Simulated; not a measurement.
Input file:

```yaml
crystal:
  periodic: [false, false, false]
  atoms:
    - { symbol: Al, position_ang: [-0.469099, -0.921666, 0.21657] }
    - { symbol: C, position_ang: [-0.331904, 1.045932, -0.016935] }
    - { symbol: H, position_ang: [-1.117654, -1.774109, -0.959043] }
    - { symbol: H, position_ang: [-0.415334, -1.507624, 1.694112] }
    - { symbol: H, position_ang: [1.777657, -0.173654, -0.454522] }
    - { symbol: F, position_ang: [1.571394, -1.076806, -0.30833] }
    - { symbol: H, position_ang: [0.380601, 1.534727, 0.673944] }
    - { symbol: H, position_ang: [-1.31156, 1.509985, 0.201507] }
    - { symbol: H, position_ang: [-0.084003, 1.363215, -1.047304] }
basis:
  gaussian: { orbitals: def2-SVP }
hamiltonian:
  xc: b3lyp
  dispersion: d4
neb:
  order_check: false
  images: 7
  f_tol: 0.2
  max_iterations: 60
  final_atoms:
    - { symbol: Al, position_ang: [-0.16120481, -1.53728697, 0.19684929] }
    - { symbol: C, position_ang: [0.08119344, 1.27236052, -0.15119887] }
    - { symbol: H, position_ang: [-1.18959634, -1.68795239, -0.98763472] }
    - { symbol: H, position_ang: [-0.5163768, -1.43596402, 1.72880992] }
    - { symbol: H, position_ang: [0.89484292, 0.54313643, -0.29699536] }
    - { symbol: F, position_ang: [1.46150962, -1.73893463, -0.18516878] }
    - { symbol: H, position_ang: [0.40355334, 1.99809178, 0.60742313] }
    - { symbol: H, position_ang: [-0.85960082, 0.81379217, 0.19689564] }
    - { symbol: H, position_ang: [-0.11422255, 1.77275711, -1.10898126] }
  initial_path:
    images:
      - { positions_ang: [[-0.469099, -0.921666, 0.21657], [-0.331904, 1.045932, -0.016935], [-1.117654, -1.774109, -0.959043], [-0.415334, -1.507624, 1.694112], [1.777657, -0.173654, -0.454522], [1.571394, -1.076806, -0.30833], [0.380601, 1.534727, 0.673944], [-1.31156, 1.509985, 0.201507], [-0.084003, 1.363215, -1.047304]] }
      - { positions_ang: [[-0.44238361, -0.98112273, 0.20767442], [-0.24632163, 1.05527002, -0.03669362], [-1.10951784, -1.83030193, -0.94027645], [-0.48119514, -1.49182426, 1.68546147], [1.56165759, -0.12112016, -0.41296551], [1.59176121, -1.03811164, -0.32896068], [0.43067235, 1.57571394, 0.65614739], [-1.24052008, 1.41034937, 0.22000971], [-0.06405485, 1.4211474, -1.05039774]] }
      - { positions_ang: [[-0.41566821, -1.04057947, 0.19877885], [-0.16073927, 1.06460805, -0.05645223], [-1.10138168, -1.88649487, -0.9215099], [-0.54705628, -1.47602453, 1.67681095], [1.34565817, -0.06858632, -0.37140901], [1.61212843, -0.99941729, -0.34959136], [0.4807437, 1.61670088, 0.63835078], [-1.16948017, 1.31071374, 0.23851242], [-0.0441067, 1.4790798, -1.05349148]] }
      - { positions_ang: [[-0.38895282, -1.1000362, 0.18988327], [-0.0751569, 1.07394607, -0.07621085], [-1.09324551, -1.9426878, -0.90274335], [-0.61291742, -1.46022479, 1.66816042], [1.12965876, -0.01605248, -0.32985252], [1.63249564, -0.96072293, -0.37022204], [0.53081505, 1.65768782, 0.62055417], [-1.09844025, 1.21107811, 0.25701513], [-0.02415855, 1.5370122, -1.05658522]] }
      - { positions_ang: [[-0.36223742, -1.15949294, 0.18098769], [0.01042547, 1.08328409, -0.09596946], [-1.08510935, -1.99888073, -0.8839768], [-0.67877856, -1.44442506, 1.65950989], [0.91365935, 0.03648136, -0.28829603], [1.65286285, -0.92202857, -0.39085272], [0.5808864, 1.69867476, 0.60275756], [-1.02740033, 1.11144248, 0.27551784], [-0.0042104, 1.5949446, -1.05967897]] }
      - { positions_ang: [[-0.31197927, -1.25394145, 0.18495309], [0.02811746, 1.1305532, -0.10977682], [-1.1112311, -1.92114865, -0.90989128], [-0.63817812, -1.4423098, 1.6768349], [0.90895524, 0.16314513, -0.29047086], [1.60502454, -1.12625509, -0.33943173], [0.53655313, 1.77352901, 0.60392395], [-0.98545045, 1.03702991, 0.25586229], [-0.03171344, 1.63939773, -1.07200454]] }
      - { positions_ang: [[-0.26172112, -1.34838995, 0.18891849], [0.04580946, 1.17782231, -0.12358417], [-1.13735284, -1.84341656, -0.93580576], [-0.59757768, -1.44019454, 1.69415991], [0.90425113, 0.28980889, -0.29264569], [1.55718623, -1.3304816, -0.28801075], [0.49221987, 1.84838327, 0.60509034], [-0.94350058, 0.96261733, 0.23620674], [-0.05921648, 1.68385086, -1.08433011]] }
      - { positions_ang: [[-0.21146297, -1.44283846, 0.19288389], [0.06350145, 1.22509142, -0.13739152], [-1.16347459, -1.76568448, -0.96172024], [-0.55697724, -1.43807928, 1.71148491], [0.89954703, 0.41647266, -0.29482052], [1.50934792, -1.53470812, -0.23658976], [0.4478866, 1.92323753, 0.60625673], [-0.9015507, 0.88820475, 0.21655119], [-0.08671951, 1.72830399, -1.09665568]] }
      - { positions_ang: [[-0.16120481, -1.53728697, 0.19684929], [0.08119344, 1.27236052, -0.15119887], [-1.18959634, -1.68795239, -0.98763472], [-0.5163768, -1.43596402, 1.72880992], [0.89484292, 0.54313643, -0.29699536], [1.46150962, -1.73893463, -0.18516878], [0.40355334, 1.99809178, 0.60742313], [-0.85960082, 0.81379217, 0.19689564], [-0.11422255, 1.77275711, -1.10898126]] }
```

Command:

```bash
$ dft run input.yaml --threads 2 --pin off --max-ram 3072MiB --backend cpu --events-out ev --progress --plain --runs-dir out
```

Hardware: 2 threads of Arm Neoverse V1, on a shared host.

**Question.** Roughly how long does this run take, and how much memory?

**Answer.** 50 s, with a peak of 0.14 GiB, for 5 band iterations.
